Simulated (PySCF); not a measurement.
## Basis-set dependence of population analyses: `F[C@@H]1CC[C@@H]1F`

C₄H₆F₂.
Cartesian coordinates in Å at the PBE0-D3(BJ)/def2-SVP level; atoms count from 1:
```
atom  x, y, z in Å
F1    -1.0571   -1.8958    0.5588
C2    -0.5905   -0.8535   -0.1745
C3     0.9139   -0.5802   -0.1848
C4     0.5554    0.9223   -0.2011
C5    -0.8165    0.5591    0.3814
F6    -0.7661    0.5436    1.7507
H7    -0.9935   -0.9255   -1.2002
H8     1.3462   -0.8676    0.7840
H9     1.5189   -1.0003   -1.0003
H10    1.1569    1.6006    0.4192
H11    0.4748    1.3353   -1.2172
H12   -1.7118    1.1225    0.0725
```

PBE0 throughout (PySCF), one geometry, spherical d and f functions. The structure is a single PBE0-D3(BJ)/def2-SVP conformer in the gas phase; no vibrational or solvent corrections. Atoms taken as equivalent share a column and are averaged.

Mulliken charges (e):

```csv
basis,functions,F1/F6,C2/C5,C3/C4,H7/H12,H8/H10,H9/H11
STO-3G,36,-0.108,+0.030,-0.163,+0.073,+0.086,+0.082
6-31G,66,-0.330,+0.139,-0.364,+0.168,+0.207,+0.181
pcSseg-0,66,-0.368,+0.096,-0.523,+0.252,+0.280,+0.263
6-31G*,96,-0.338,+0.199,-0.401,+0.154,+0.204,+0.182
cc-pVDZ,114,-0.223,+0.171,-0.071,+0.018,+0.059,+0.046
def2-SVP,114,-0.250,+0.172,-0.081,+0.037,+0.066,+0.056
aug-cc-pVDZ,192,-0.559,+0.960,+0.624,-0.372,-0.317,-0.337
"6-311+G(2d,p)",198,-0.287,+0.135,-0.255,+0.120,+0.154,+0.133
def2-TZVP,222,-0.211,+0.105,-0.211,+0.081,+0.122,+0.115
cc-pVTZ,264,-0.212,+0.148,-0.202,+0.066,+0.104,+0.097
IGLO-III,270,-0.270,+0.171,-0.233,+0.077,+0.140,+0.115
```

IAO charges (e):

| basis | functions | F1/F6 | C2/C5 | C3/C4 | H7/H12 | H8/H10 | H9/H11 |
| --- | --- | --- | --- | --- | --- | --- | --- |
| STO-3G | 36 | -0.131 | +0.014 | -0.277 | +0.119 | +0.139 | +0.136 |
| 6-31G | 66 | -0.290 | +0.132 | -0.298 | +0.143 | +0.164 | +0.150 |
| pcSseg-0 | 66 | -0.276 | +0.122 | -0.305 | +0.143 | +0.166 | +0.151 |
| 6-31G* | 96 | -0.300 | +0.165 | -0.287 | +0.128 | +0.154 | +0.140 |
| cc-pVDZ | 114 | -0.301 | +0.164 | -0.288 | +0.130 | +0.154 | +0.141 |
| def2-SVP | 114 | -0.303 | +0.166 | -0.281 | +0.128 | +0.151 | +0.138 |
| aug-cc-pVDZ | 192 | -0.316 | +0.166 | -0.292 | +0.137 | +0.159 | +0.146 |
| 6-311+G(2d,p) | 198 | -0.316 | +0.165 | -0.293 | +0.138 | +0.160 | +0.146 |
| def2-TZVP | 222 | -0.315 | +0.168 | -0.293 | +0.136 | +0.159 | +0.146 |
| cc-pVTZ | 264 | -0.313 | +0.168 | -0.294 | +0.135 | +0.159 | +0.146 |
| IGLO-III | 270 | -0.317 | +0.166 | -0.293 | +0.137 | +0.160 | +0.146 |

Hirshfeld charges (e):

| basis | functions | F1/F6 | C2/C5 | C3/C4 | H7/H12 | H8/H10 | H9/H11 |
| --- | --- | --- | --- | --- | --- | --- | --- |
| STO-3G | 36 | -0.078 | +0.064 | -0.034 | +0.009 | +0.020 | +0.018 |
| 6-31G | 66 | -0.126 | +0.062 | -0.067 | +0.042 | +0.047 | +0.042 |
| pcSseg-0 | 66 | -0.119 | +0.064 | -0.069 | +0.040 | +0.043 | +0.041 |
| 6-31G* | 96 | -0.116 | +0.058 | -0.069 | +0.040 | +0.046 | +0.041 |
| cc-pVDZ | 114 | -0.103 | +0.051 | -0.076 | +0.040 | +0.045 | +0.043 |
| def2-SVP | 114 | -0.109 | +0.054 | -0.077 | +0.041 | +0.046 | +0.044 |
| aug-cc-pVDZ | 192 | -0.112 | +0.045 | -0.086 | +0.050 | +0.053 | +0.050 |
| 6-311+G(2d,p) | 198 | -0.116 | +0.047 | -0.082 | +0.049 | +0.052 | +0.049 |
| def2-TZVP | 222 | -0.112 | +0.047 | -0.083 | +0.048 | +0.051 | +0.049 |
| cc-pVTZ | 264 | -0.109 | +0.047 | -0.083 | +0.046 | +0.050 | +0.048 |
| IGLO-III | 270 | -0.112 | +0.045 | -0.086 | +0.049 | +0.053 | +0.050 |

ESP-fitted charges (e):

```
        basis  functions   F1/F6   C2/C5   C3/C4  H7/H12  H8/H10  H9/H11
       STO-3G         36  -0.109  +0.089  -0.207  +0.042  +0.101  +0.084
        6-31G         66  -0.259  +0.229  -0.238  +0.045  +0.129  +0.092
     pcSseg-0         66  -0.258  +0.229  -0.282  +0.058  +0.144  +0.109
       6-31G*         96  -0.192  +0.142  -0.221  +0.058  +0.120  +0.092
      cc-pVDZ        114  -0.207  +0.169  -0.194  +0.047  +0.107  +0.078
     def2-SVP        114  -0.217  +0.180  -0.198  +0.047  +0.109  +0.078
  aug-cc-pVDZ        192  -0.226  +0.170  -0.215  +0.060  +0.124  +0.087
6-311+G(2d,p)        198  -0.229  +0.167  -0.218  +0.064  +0.126  +0.089
    def2-TZVP        222  -0.215  +0.156  -0.215  +0.063  +0.123  +0.089
      cc-pVTZ        264  -0.209  +0.152  -0.208  +0.061  +0.118  +0.086
     IGLO-III        270  -0.221  +0.158  -0.213  +0.064  +0.123  +0.088
```

Some averages cover members that differ in this geometry, most widely: C3/C4, Mulliken in 6-311+G(2d,p) -0.329 to -0.181; C3/C4, ESP-fitted in pcSseg-0 -0.341 to -0.224; C2/C5, Mulliken in 6-311+G(2d,p) +0.090 to +0.180; C2/C5, ESP-fitted in 6-31G +0.186 to +0.273 e.

Question: Which scheme is steadiest as the basis changes?

Answer: Largest range over the bases for any column: Hirshfeld 0.05 e, ESP-fitted 0.15 e, IAO 0.19 e, Mulliken 1.15 e. Hirshfeld charges move least and Mulliken charges most, counted in e. Without the minimal STO-3G basis the ranges are Hirshfeld 0.02, ESP-fitted 0.09, IAO 0.05, Mulliken 1.15 e.

Question: How much do the charges still move between the two largest bases, cc-pVTZ and IGLO-III?

Answer: At most, over all atoms: Mulliken 0.073 e, IAO 0.004 e, Hirshfeld 0.003 e, ESP-fitted 0.012 e.

Question: What do the same runs give for the total energy, the frontier levels and the dipole moment?

Answer: 
```csv
basis,energy (Eh),HOMO (eV),LUMO (eV),μ (D)
STO-3G,-350.5832,-4.61,7.54,1.51
6-31G,-355.2168,-8.59,1.90,3.19
pcSseg-0,-354.4772,-8.74,1.45,3.23
6-31G*,-355.2988,-8.37,2.04,2.59
cc-pVDZ,-355.3261,-8.50,1.47,2.64
def2-SVP,-355.0432,-8.63,1.39,2.75
aug-cc-pVDZ,-355.3575,-8.77,-0.17,2.97
"6-311+G(2d,p)",-355.4216,-8.82,0.20,3.03
def2-TZVP,-355.4542,-8.74,0.98,2.87
cc-pVTZ,-355.4385,-8.69,0.98,2.77
IGLO-III,-355.4620,-8.79,0.61,2.95
```

The dipole is fixed by the density alone, so its range of 1.72 D shows that the density itself changes with the basis, not only its division among atoms.

Run times: 11 timed runs behind this (inputs of 12 atoms) took 2.8 to 44 s of wall time each (median 11 s), on one thread of Arm Neoverse V1. Among them: PBE0/STO-3G NMR shielding, 2.8 s; PBE0/6-31G NMR shielding, 5.3 s; PBE0/def2-SVP NMR shielding, 11 s; PBE0/aug-cc-pVDZ NMR shielding, 24 s; PBE0/def2-TZVP NMR shielding, 30 s; PBE0/cc-pVTZ NMR shielding, 44 s. This isn't a like-for-like benchmark. The hosts were shared with other jobs, which can slow a run.
